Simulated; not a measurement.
Worked example: the barrier

An elementary step of CH3FOS2, singlet (CH₂OS₂ ([OH][C]([S])[SH]) + HF → CH₂OS₂ ([O][C]([SH])[SH]) + HF; bonds formed: H1–F7, S5–H6; bonds broken: H1–O2, H6–F7). “Start” is the structure reached by relaxing down from the saddle towards the reactants; PBE0-D4/def2-TZVP structures. The saddle:

```xyz
8
angstrom
H -1.1064 -0.7541 0.3624
O -0.2056 -0.2384 0.8788
C 0.4892 0.3160 -0.0165
S 1.9225 1.1805 0.4424
S 0.1109 0.2743 -1.6756
H -1.1238 -0.5655 -1.2862
F -1.8678 -1.1431 -0.4619
H 1.7810 0.9304 1.7565
```

Computed with an electronic-structure code (basis: def2-TZVPP and def2-QZVPP); correlated methods freeze the cores.

Energies in eV:

| quantity | saddle | start |
| --- | --- | --- |
| Hartree–Fock, triple zeta (X = 3) | -27457.84886 | -27458.70537 |
| Hartree–Fock, quadruple zeta (X = 4) | -27458.70634 | -27459.57019 |
| MP2 correlation, X = 3 | -28.26890 | -27.83562 |
| MP2 correlation, X = 4 | -30.63645 | -30.21037 |
| CCSD(T) correlation, X = 3 | -30.28779 | -29.89602 |

Q: Work out the barrier at the basis limit: extrapolate Hartree–Fock as E(X) = E∞ + A exp(−7.88 √X) and the MP2 correlation as E(X) = E∞ + B X^−2.97 (the exponents that Neese and Valeev fitted for def2-TZVPP and QZVPP), then add CCSD(T) − MP2 in triple zeta.

A: Each step is linear, so take the differences first (saddle − start): Hartree–Fock 0.85651 (X = 3) and 0.86385 (X = 4); MP2 correlation -0.43328 and -0.42608; CCSD(T) correlation -0.39177.
Two points give E∞ = E(4) + w [E(4) − E(3)], with w = 1/(exp(7.88 (2 − √3)) − 1) = 0.1377 for Hartree–Fock and w = 1/((4/3)^2.97 − 1) = 0.7407 for the correlation.
Hartree–Fock: 0.86385 + 0.1377 × 0.00734 = 0.8649 eV.
MP2 correlation: -0.42608 + 0.7407 × 0.00720 = -0.4207 eV.
CCSD(T) − MP2: -0.39177 − (-0.43328) = 0.0415 eV.
Sum: 0.8649 + (-0.4207) + 0.0415 = 0.4857 eV, or 11.20 kcal/mol. Plain CCSD(T) in triple zeta gives 0.4647 eV, so the larger basis shifts the result by 0.0210 eV.

The T1 diagnostic stays at or below 0.017.

Labels in which every atom is bracketed show which atoms are joined, not bond orders.

For scale, one of the runs: CCSD(T)/def2-TZVPP, 219 basis functions (an equivalent command: `dft run in.yaml --threads 4`). Hardware: 4 CPU threads, shared host. Wall time 110 s; peak host memory 3.4 GiB.
